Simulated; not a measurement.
**CaH2 (Pnma, No. 62): smallest direct gap on the k points sampled by level of theory**

No measured gap is used here.

Question: Put these levels in order of the smallest direct gap on the k points sampled that they give for CaH2 (Pnma, No. 62), smallest first: HSE06, Hartree–Fock, LDA.

Answer: LDA (3.46 eV), HSE06 (4.95 eV), Hartree–Fock (11.99 eV)

LDA and HSE06 are at the measured cell (12.25 Å³/atom), Hartree–Fock at its own relaxed cell (13.29 Å³/atom).

Computed values are for a static lattice.  Values are at the measured cell; Hartree–Fock at the level's own relaxed cell. Cutoffs and k meshes differ between the levels. The program's density-functional and Hartree–Fock values are scalar-relativistic unless marked +SOC, with PAW data made under PBE.
